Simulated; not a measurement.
Program: an electronic-structure code.

Input file:

```yaml
crystal:
  periodic: [false, false, false]
  atoms:
    - { symbol: B, position_ang: [0.002806, -0.079349, -0.037385] }
    - { symbol: H, position_ang: [-0.034721, -0.108252, 1.152381] }
    - { symbol: F, position_ang: [1.132195, 0.213917, -0.631169] }
    - { symbol: O, position_ang: [-1.058685, -0.333281, -0.809846] }
    - { symbol: H, position_ang: [-1.850394, -0.539735, -0.345481] }
basis:
  gaussian: { orbitals: def2-TZVP }
hamiltonian:
  xc: hf
md:
  timestep: -0.5
  n_steps: 25
  ensemble: nvt_nose_hoover
  temperature: 500.0
  initial_velocities: maxwell_boltzmann
  seed: 592598
  nose_hoover: { tau: 20.0, chain_length: 5 }
```

Command:

```bash
$ dft run input.yaml --threads 2 --pin off --max-ram 3072MiB --backend cpu --events-out ev --progress --plain --runs-dir out
```

**Question.** Does this input run?

**Answer.** The input was rejected before any iteration.

```
Error: invalid value for `md.timestep`: must be finite and > 0; got -0.5 fs
```

The run behind this (5 atoms in its input) lasted 0.04 s of wall time on 2 threads of Arm Neoverse N1. The host was shared with other jobs. The program was a development build.
